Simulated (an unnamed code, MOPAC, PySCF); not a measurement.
Gas-phase reaction in SMILES: C([CH2-])O -> [CH2-]OC

Wanted: isomerisation energy (enthalpy at 298 K), in kcal/mol. Conventions: dispersion terms only where a functional's name holds one; no spin-orbit coupling; valence correlation only; non-relativistic. CBS marks a two-point X^-3 extrapolation of the correlation energy; Hartree-Fock from the larger set. [CCSD(T)-MP2]/basis is that difference in the basis named. First-principles rows: single points at B3LYP-D3(BJ) geometries (unnamed code), with unscaled harmonic terms from B3LYP/6-31G* at its own minima. Semi-empirical rows: MOPAC heats of formation at their own minima for 298 K. Sets without +, aug- or the D of def2-TZVPD hold no diffuse functions, which anions need.

```csv
species,coefficient,"E at BP86/def2-SVP (PySCF), Eh","E at M06-2X/def2-TZVPD (PySCF), Eh","H(298 K) - E, kcal/mol","heat of formation at PM3 (MOPAC), kcal/mol"
[CH2-]CO,-1,-154.23685,-154.36539,42.55,-14.28
[CH2-]OC,+1,-154.21623,-154.34029,42.48,-7.87
```

Coupled cluster (unnamed code) is a level with limits of its own, used here on species with T1 under 0.025 (0.045 for open shells) and stable references: RI-MP2/CBS(aug-cc-pVTZ,aug-cc-pVQZ)+[CCSD(T)-MP2]/aug-cc-pVTZ. Value to compare with, RI-MP2/CBS(aug-cc-pVTZ,aug-cc-pVQZ)+[CCSD(T)-MP2]/aug-cc-pVTZ (unnamed code): 18.2 kcal/mol. 1 Eh = 627.5095 kcal/mol.

Q: Work the quantity out at each level, and compare with RI-MP2/CBS(aug-cc-pVTZ,aug-cc-pVQZ)+[CCSD(T)-MP2]/aug-cc-pVTZ (unnamed code).

A: 
- BP86/def2-SVP: the sum of coefficient times E is 0.02062 Eh, or 12.94 kcal/mol; the thermal terms add -0.07. Result: 12.9 kcal/mol. Its difference against RI-MP2/CBS(aug-cc-pVTZ,aug-cc-pVQZ)+[CCSD(T)-MP2]/aug-cc-pVTZ (unnamed code) is -5.3 kcal/mol.
- M06-2X/def2-TZVPD: the sum of coefficient times E is 0.02510 Eh, or 15.75 kcal/mol; the thermal terms add -0.07. Result: 15.7 kcal/mol. Its difference against RI-MP2/CBS(aug-cc-pVTZ,aug-cc-pVQZ)+[CCSD(T)-MP2]/aug-cc-pVTZ (unnamed code) is -2.5 kcal/mol.
- PM3: the sum of coefficient times heat of formation is 6.41 kcal/mol; it needs no thermal term. Its difference against RI-MP2/CBS(aug-cc-pVTZ,aug-cc-pVQZ)+[CCSD(T)-MP2]/aug-cc-pVTZ (unnamed code) is -11.8 kcal/mol.
